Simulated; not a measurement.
A nudged elastic band was laid between two geometries of BFH2 + H2 (6 atoms, charge 0, multiplicity 1).

Computed with an electronic-structure code, RKS B3LYP-D4/def2-SVP.

```
movable images  : 7
climbing image  : yes
spring          : 5.0 eV/Å²
optimiser       : quadratic models (default)
start path      : through a guess of the saddle point
force threshold : 0.05 eV/Å
iteration limit : 60
end points      : relaxed
```

Image 0:

```xyz
6
Properties=species:S:1:pos:R:3
B -0.010 0.459 0.024
F -0.021 0.950 1.249
H 1.062 0.290 -0.506
H -1.071 0.222 -0.499
H 0.078 -2.372 0.647
H 0.074 -2.075 1.347
```

Image 8:

```xyz
6
Properties=species:S:1:pos:R:3
B 0.014 -0.353 -0.249
F 0.012 -0.051 1.697
H 1.038 0.223 -0.516
H -1.045 0.160 -0.508
H 0.051 -1.558 -0.111
H 0.041 -0.948 1.951
```

(1) Which bonds break or form, and what moves?

(2) What energy profile does the band end with?

(3) What is the geometry of the highest image?

(4) What are the harmonic wavenumbers there?

Answers

(1) Bonds broken: B1–F2, H5–H6. Bonds formed: B1–H5, F2–H6. BFH2 + H2 becomes BH3 + FH.

(2) The run converged. The highest image is number 6 of 0 to 8, 39.4 kcal/mol above the first end and 9.1 kcal/mol above the last; the last end lies 30.4 kcal/mol above the first. A vibrational analysis at the climbing image gives one clearly imaginary mode, 1139i cm⁻¹: a first-order saddle point. The orbitals stay closed-shell, which can raise the energy where a bond breaks towards radicals; this wasn't checked here.

```
image  path coordinate (Å)  energy (kcal/mol)  B1–F2 (Å)  H5–H6 (Å)  B1–H5 (Å)
    0                 0.00                0.0       1.32       0.76       2.90
    1                 0.34                0.2       1.32       0.76       2.61
    2                 0.67                1.1       1.32       0.76       2.29
    3                 1.01                3.8       1.33       0.76       2.01
    4                 1.35               10.9       1.36       0.77       1.72
    5                 1.69               26.6       1.47       0.85       1.47
    6                 2.02               39.4       1.64       1.08       1.32
    7                 2.48               32.2       1.90       1.57       1.23
    8                 2.94               30.4       1.97       2.15       1.21
```

(3) 
```xyz
6
Properties=species:S:1:pos:R:3
B 0.011 -0.224 0.020
F 0.013 0.050 1.634
H 1.057 0.122 -0.456
H -1.058 0.064 -0.443
H 0.048 -1.518 0.278
H 0.040 -1.020 1.231
```

(4) 1139i, 713, 825, 922, 1100, 1139, 1174, 1444, 1980, 2258, 2604, 2721 cm⁻¹.

Time of the run: 98 s on 1 thread of Arm Neoverse V1, on a shared host, peak memory 0.092 GiB.
